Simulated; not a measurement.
Input (PBE-QIDH/def2-TZVPD):

Input:
```yaml
crystal:
  periodic: [false, false, false]
  atoms:
    - {symbol: Al, position_ang: [0.08830293, 0.05630075, 0.00075444]}
    - {symbol: F, position_ang: [-1.33568991, -0.85161768, -0.01141179]}
    - {symbol: F, position_ang: [-0.12697174, 1.54065567, -0.66130369]}
    - {symbol: F, position_ang: [1.33511297, -0.77036129, 0.67162574]}
basis:
  gaussian:
    orbitals: def2-TZVPD
hamiltonian:
  xc: {name: PBE-QIDH}
total_charge: 1
magnetization: {spin_polarized: true, initial_magnetization: 1}
correlation: {electrons: outside_noble_gas}
```

Output:

```
Functional definition: PBE-QIDH
integrals: 0.22 GiB planned
1043 factors; integrals over basis functions are off by at most 1.3e-3 eV
mean field: 0.90 GiB planned
mean field evaluation 1: about -14713.8221 eV, gradient 4.8e1 eV
mean field evaluation 2: about -14713.8959 eV, gradient 4.8e1 eV
mean field evaluation 4: about -14720.1211 eV, gradient 9.8e0 eV
mean field evaluation 8: about -14720.8281 eV, gradient 5.6e-1 eV
mean field evaluation 16: about -14720.8741 eV, gradient 1.1e-2 eV
mean field evaluation 32: about -14720.8688 eV, gradient 9.4e-2 eV
mean field -14720.87410154 eV, -540.9821450647 hartree, gradient 4.3e-6 eV, S^2 0.753876; 4 other end points of the search recorded, 0 dependent functions left out
8 core orbitals not correlated
reference -14720.87411613 eV, -540.9821456011 hartree; 12, 11 occupied and 143, 144 virtual orbitals, 1043 factors
second order -22.99959685 eV of doubles, -0.00000000 eV of singles
Total energy: -14728.54064842 eV, -541.2638854659 hartree
```
